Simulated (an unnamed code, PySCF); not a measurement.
Species: NaO, net charge 0, doublet state. SMILES: [O][Na]
Geometry: optimised at B3LYP-D3(BJ)/def2-TZVP (unnamed code).


Property: enthalpy of formation at 298 K (from the atomisation energy, B3LYP-D3(BJ)/def2-TZVP harmonic zero-point and thermal terms from PySCF, and the atoms' enthalpies of formation in the G2/97 table; no spin-orbit terms, and no core term in the frozen-core levels), in kcal/mol. Valence correlation only, unless marked. UHF or UKS for open shells. No spin-orbit coupling. No relativistic terms. The coupled-cluster limit lacks core correlation, which all-electron functionals hold. Basis-set limits of correlation are two-point, X^-3; Hartree-Fock from the larger set. [CCSD(T)-MP2]/basis is that difference in the basis named.

```csv
level,program,enthalpy of formation at 298 K (kcal/mol)
SVWN5/def2-TZVPD,unnamed code,7.5
revPBE/def2-TZVPD,unnamed code,21.1
r2SCAN-D4/def2-TZVPD,unnamed code + dftd4,19.9
B97M-V/def2-TZVPD,unnamed code,21.8
B3LYP-D4/def2-TZVPD,unnamed code + dftd4,20.7
BHLYP/def2-TZVPD,unnamed code,29.6
LC-wPBE-D3(BJ)/def2-TZVPD,unnamed code + dftd3,19.7
wB97X/def2-TZVPD,unnamed code,16.2
B2PLYP/def2-TZVPD,unnamed code,22.2
PBE-QIDH/def2-TZVPD,unnamed code,26.7
MP2/6-31G,unnamed code,45.5
SCS-MP2/def2-QZVPP,unnamed code,21.8
SCS-MP2/def2-QZVPPD,unnamed code,21.3
"RI-MP2/CBS(def2-TZVPP,def2-QZVPP)+[CCSD(T)-MP2]/def2-TZVPP",unnamed code,21.1
"CCSD(T)/CBS(def2-TZVPPD,def2-QZVPPD)",unnamed code,21.3
```
